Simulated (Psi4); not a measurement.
**C2H6S2 (SMILES SCCS) at B2PLYP/cc-pVDZ (density fitting for correlation)**

What is the energy change on altering one bond length of C2H6S2 at B2PLYP/cc-pVDZ (density fitting for correlation)? 

The results are computed with Psi4 1.11.

1 further run of the same task is left out (set aside as unsound or not needed). Runs told in other sessions of the task aren't counted.

**1. The system as given**

C2H6S2 has 10 atoms, charge 0, and is taken as a singlet. As SMILES, `SCCS`. The shape is that of a PBE0-D4/def2-TZVP optimisation. This is one conformer, not always the lowest.

Bond lengths: S1–C2 1.813 Å, C2–C3 1.514 Å, C3–S4 1.813 Å, S1–H5 1.343 Å, C2–H6 1.093 Å, C2–H7 1.090 Å, C3–H8 1.090 Å, C3–H9 1.093 Å, S4–H10 1.343 Å. Some angles: S1–C2–C3 113.1°, C2–C3–S4 113.1°, S1–C2–H6 104.6°, S1–C2–H7 110.2°, C3–C2–H6 110.4°, C3–C2–H7 111.0°, C2–S1–H5 96.8°, C2–C3–H8 111.0°, C2–C3–H9 110.4°, S4–C3–H8 110.2°.

**2. The energy at B2PLYP/cc-pVDZ (density fitting for correlation)**

The input, c2h6s2.xyz:

```xyz
10
C2H6S2
S      1.845640    -1.009210     0.713940
C      0.362480    -0.615570    -0.250950
C     -0.362480     0.615570     0.250950
S     -1.845640     1.009210    -0.713940
H      2.563000     0.065170     0.347500
H     -0.272900    -1.498880    -0.152200
H      0.615020    -0.517720    -1.307180
H     -0.615020     0.517720     1.307180
H      0.272900     1.498880     0.152200
H     -2.563000    -0.065170    -0.347500
```

The input, c2h6s2.py:

```python
import psi4

psi4.set_memory('2200 MB')
psi4.set_num_threads(1)
psi4.core.set_output_file('psi4.out', False)

with open('c2h6s2.xyz') as f:
    atoms = ''.join(f.readlines()[2:])
m = psi4.geometry('0 1\n' + atoms + 'symmetry c1')

options = {'puream': True, 'e_convergence': 1e-09, 'd_convergence': 1e-08, 'scf_type': 'pk', 'dft_radial_points': 99, 'dft_spherical_points': 590, 'num_frozen_docc': 12}
psi4.set_options(options)

result = psi4.energy("b2plyp/cc-pVDZ")
print('E =', round(result, 9))
for k, v in sorted(psi4.core.scalar_variables().items()):
    print(f'{k:45s} {v:18.10f}')
```

The run is started by

```console
$ python c2h6s2.py
```

psi4.out:

```text
[...]
  Running in c1 symmetry.
[...]
  Nuclear repulsion =  202.750623496784669
[...]
  Multiplicity = 1
[...]
  Nalpha       = 25
  Nbeta        = 25
[...]
    Number of basis functions: 94
[...]
   @RKS iter   1:  -875.52047994889767   -1.82529e-01   4.76595e-03 DIIS/ADIIS
[...]
   @RKS iter  10:  -875.64101997198884   -6.59384e-12   4.12429e-09 DIIS
[...]
    Orbital Energies [Eh]
    ---------------------
    Doubly Occupied:
       1A    -90.164785     2A    -90.164785     3A    -10.665498
       4A    -10.665120     5A     -8.361713     6A     -8.361700
       7A     -6.208615     8A     -6.208615     9A     -6.205800
      10A     -6.205800    11A     -6.200846    12A     -6.200846
      13A     -0.945216    14A     -0.864160    15A     -0.762931
      16A     -0.699140    17A     -0.564134    18A     -0.502655
      19A     -0.485806    20A     -0.468712    21A     -0.423221
      22A     -0.409041    23A     -0.370667    24A     -0.296965
      25A     -0.288035
[...]
  @RKS Final Energy:  -875.64101997198884
   => Energetics <=
    Nuclear Repulsion Energy =            202.7506234967846694
    One-Electron Energy =               -1609.4058933833712217
    Two-Electron Energy =                 561.7895633673481370
    DFT Exchange-Correlation Energy =     -30.7753134527503605
    Empirical Dispersion Energy =           0.0000000000000000
    VV10 Nonlocal Energy =                  0.0000000000000000
    Total Energy =                       -875.6410199719888396
[...]
 Multipole Moments:
 ------------------------------------------------------------------------------------
     Multipole            Electronic (a.u.)      Nuclear  (a.u.)        Total (a.u.)
 ------------------------------------------------------------------------------------
 L = 1.  Multiply by 2.5417464519 to convert [e a0] to [Debye]
 Dipole X            :          0.0000000            0.0000000            0.0000000
 Dipole Y            :         -0.0000000           -0.0000000           -0.0000000
 Dipole Z            :          0.0000000            0.0000000            0.0000000
 Magnitude           :                                                    0.0000000
[...]
```

On the terminal:

```text
E = -875.826217314
B2PLYP DOUBLE-HYBRID CORRECTION ENERGY             -0.1851973421
B2PLYP TOTAL ENERGY                              -875.8262173141
CURRENT ENERGY                                   -875.8262173141
CURRENT REFERENCE ENERGY                         -875.6410199720
DD SOLVATION ENERGY                                 0.0000000000
DFT FUNCTIONAL TOTAL ENERGY                      -875.6410199720
DFT TOTAL ENERGY                                 -875.8262173141
DFT VV10 ENERGY                                     0.0000000000
DFT XC ENERGY                                     -30.7753134528
DOUBLE-HYBRID CORRECTION ENERGY                    -0.1851973421
GRID ELECTRONS ALPHA                               24.9999993649
GRID ELECTRONS BETA                                24.9999993649
GRID ELECTRONS TOTAL                               49.9999987298
NUCLEAR REPULSION ENERGY                          202.7506234968
ONE-ELECTRON ENERGY                             -1609.4058933834
PCM POLARIZATION ENERGY                             0.0000000000
PE ENERGY                                           0.0000000000
SCF ITERATION ENERGY                             -875.6410199720
SCF ITERATIONS                                     10.0000000000
SCF TOTAL ENERGY                                 -875.6410199720
TWO-ELECTRON ENERGY                               561.7895633673
XC GRID RADIAL POINTS                              99.0000000000
XC GRID SPHERICAL POINTS                          590.0000000000
XC GRID TOTAL POINTS                           544728.0000000000
```

It took 31 s on 1 thread of AMD EPYC 7B13 (Zen 3), shared host; peak memory 1.2 GiB.

**3. The distorted shape, same level**

The input, c2h6s2.xyz:

```xyz
10
C2H6S2
S      1.630417    -1.331547     0.823880
C      0.147257    -0.937907    -0.141010
C     -0.577703     0.293233     0.360890
S     -2.060863     0.686873    -0.604000
H      2.563000     0.065170     0.347500
H     -0.488123    -1.821217    -0.042260
H      0.399797    -0.840057    -1.197240
H     -0.830243     0.195383     1.417120
H      0.057677     1.176543     0.262140
H     -2.778223    -0.387507    -0.237560
```

The input, run.py:

```python
import psi4

psi4.set_memory(2200000000)
psi4.set_num_threads(1)
psi4.set_output_file('output.dat', False)

with open('c2h6s2.xyz') as f:
    atoms = ''.join(f.readlines()[2:])
m = psi4.geometry('0 1\n' + atoms + 'symmetry c1\nno_reorient\nno_com')

psi4.set_options({
    'basis': 'cc-pVDZ',
    'reference': 'rks',
    'puream': True,
    'e_convergence': 1e-09,
    'd_convergence': 1e-08,
    'scf_type': 'pk',
    'dft_radial_points': 99,
    'dft_spherical_points': 590,
    'num_frozen_docc': 12,
})

energy_value, wavefunction = psi4.energy('b2plyp', return_wfn=True)
print(f'b2plyp energy: {energy_value:.10f} Eh')
for k, v in sorted(psi4.core.scalar_variables().items()):
    print(f'{k:45s} {v:18.10f}')
```

The run is started by

```console
$ python run.py
```

output.dat:

```text
[...]
  Running in c1 symmetry.
[...]
  Nuclear repulsion =  201.002992186767017
[...]
  Multiplicity = 1
[...]
  Nalpha       = 25
  Nbeta        = 25
[...]
    Number of basis functions: 94
[...]
   @RKS iter   1:  -875.45777527156838   -2.98185e-01   4.98158e-03 ADIIS/DIIS
[...]
   @RKS iter  11:  -875.59859332914459   -1.23919e-11   8.38624e-09 DIIS
[...]
    Orbital Energies [Eh]
    ---------------------
    Doubly Occupied:
       1A    -90.186697     2A    -90.165164     3A    -10.667556
       4A    -10.665527     5A     -8.378269     6A     -8.362086
       7A     -6.225344     8A     -6.222589     9A     -6.216943
      10A     -6.208992    11A     -6.206179    12A     -6.201226
      13A     -0.944079    14A     -0.857069    15A     -0.749971
      16A     -0.691501    17A     -0.562682    18A     -0.498447
      19A     -0.476502    20A     -0.462614    21A     -0.419952
      22A     -0.392230    23A     -0.367722    24A     -0.297744
      25A     -0.288758
[...]
  @RKS Final Energy:  -875.59859332914459
   => Energetics <=
    Nuclear Repulsion Energy =            201.0029921867670168
    One-Electron Energy =               -1605.8154649966515990
    Two-Electron Energy =                 559.9431181896677572
    DFT Exchange-Correlation Energy =     -30.7292387089276993
    Empirical Dispersion Energy =           0.0000000000000000
    VV10 Nonlocal Energy =                  0.0000000000000000
    Total Energy =                       -875.5985933291445917
[...]
 Multipole Moments:
 ------------------------------------------------------------------------------------
     Multipole            Electronic (a.u.)      Nuclear  (a.u.)        Total (a.u.)
 ------------------------------------------------------------------------------------
 L = 1.  Multiply by 2.5417464519 to convert [e a0] to [Debye]
 Dipole X            :         19.8486658          -19.9289138           -0.0802479
 Dipole Y            :         29.7760711          -29.8473039           -0.0712328
 Dipole Z            :        -10.1694500           10.1800680            0.0106181
 Magnitude           :                                                    0.1078266
[...]
```

Standard output:

```text
b2plyp energy: -875.7864339524 Eh
B2PLYP DOUBLE-HYBRID CORRECTION ENERGY             -0.1878406233
B2PLYP TOTAL ENERGY                              -875.7864339524
CURRENT ENERGY                                   -875.7864339524
CURRENT REFERENCE ENERGY                         -875.5985933291
DD SOLVATION ENERGY                                 0.0000000000
DFT FUNCTIONAL TOTAL ENERGY                      -875.5985933291
DFT TOTAL ENERGY                                 -875.7864339524
DFT VV10 ENERGY                                     0.0000000000
DFT XC ENERGY                                     -30.7292387089
DOUBLE-HYBRID CORRECTION ENERGY                    -0.1878406233
GRID ELECTRONS ALPHA                               25.0000005013
GRID ELECTRONS BETA                                25.0000005013
GRID ELECTRONS TOTAL                               50.0000010026
NUCLEAR REPULSION ENERGY                          201.0029921868
ONE-ELECTRON ENERGY                             -1605.8154649967
PCM POLARIZATION ENERGY                             0.0000000000
PE ENERGY                                           0.0000000000
SCF ITERATION ENERGY                             -875.5985933291
SCF ITERATIONS                                     11.0000000000
SCF TOTAL ENERGY                                 -875.5985933291
TWO-ELECTRON ENERGY                               559.9431181897
XC GRID RADIAL POINTS                              99.0000000000
XC GRID SPHERICAL POINTS                          590.0000000000
XC GRID TOTAL POINTS                           545295.0000000000
```

Run time: 33 s. Hardware: 1 thread of AMD EPYC 7B13 (Zen 3), shared host; peak memory 1.2 GiB.

**4. What came out**

At B2PLYP/cc-pVDZ (density fitting for correlation), 12 core orbitals frozen:

| quantity | value |
| --- | --- |
| first shape: total energy | -875.82622 Eh |
| first shape: HOMO energy (SCF part's orbitals) | -7.84 eV |
| first shape: LUMO energy (SCF part's orbitals) | 1.84 eV |
| first shape: HOMO–LUMO gap (SCF part's orbitals) | 9.68 eV |
| distorted shape: total energy | -875.78643 Eh |
| distorted shape: HOMO energy (SCF part's orbitals) | -7.86 eV |
| distorted shape: LUMO energy (SCF part's orbitals) | -0.09 eV |
| distorted shape: HOMO–LUMO gap (SCF part's orbitals) | 7.76 eV |
| energy change with the S1–H5 bond stretched from 1.343 to 1.746 Å | 1.083 eV |

With the S1–H5 bond stretched from 1.343 to 1.746 Å the energy rises by 1.08 eV (104 kJ/mol). The first shape isn't relaxed at this level, so the change isn't measured from a minimum.
